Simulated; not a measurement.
## Bulk modulus of zinc-blende CdS (metastable phase) at several levels of theory

No measured value is used here.

```
level (code)            value (GPa)  cell (Å³/atom)
----------------------  -----------  --------------
LDA                   68.0           23.85
PBE                    [?]           26.02
PBEsol                61.4           24.70
PBEsol-D3(BJ)          [?]           24.00
r²SCAN                60.5           25.38
r²SCAN+rVV10          63.1           25.03
PBE0                  60.2           25.42
```

Q: What belongs in the gaps?

A: 
- PBE, value (GPa): 53.4
- PBEsol-D3(BJ), value (GPa): 66.3

Each level is taken at its own relaxed cell. Cutoffs and k meshes differ between the levels. The program's density-functional and Hartree–Fock values are scalar-relativistic unless marked +SOC, with PAW data made under PBE.
